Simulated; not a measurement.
The input, for the program:

```yaml
crystal:
  periodic: [false, false, false]
  atoms:
    - {symbol: Al, position_ang: [0.000000, 0.000000, 0.000000]}
    - {symbol: S, position_ang: [0.000000, 0.000000, 2.031600]}
basis:
  gaussian: {orbitals: 6-31G}
total_charge: 1
correlation: {method: fic_mrcisd_q, electrons: all, active_space: {window: {electrons: 4, orbitals: 4}}}
magnetization: {spin_polarized: true, initial_magnetization: 2}
```

```sh
$ dft run in.yaml --threads 1 --pin off --events-out ev --progress --plain --max-ram 2393MiB
```

(1) How does this run end?

## Answers

(1) Refused. The input was made wrong on purpose (active space on unrestricted orbitals), so the run isn't a sound calculation of what was asked.
```
Error: invalid value for `correlation.active_space`: it starts from restricted Hartree–Fock orbitals; set hamiltonian.xc: hf without magnetization.spin_polarized
```

Timing: the run behind this (2 atoms in its input) lasted 0.03 s of wall time on one thread of AMD EPYC 9B14. The host was shared, and the program was a development build.
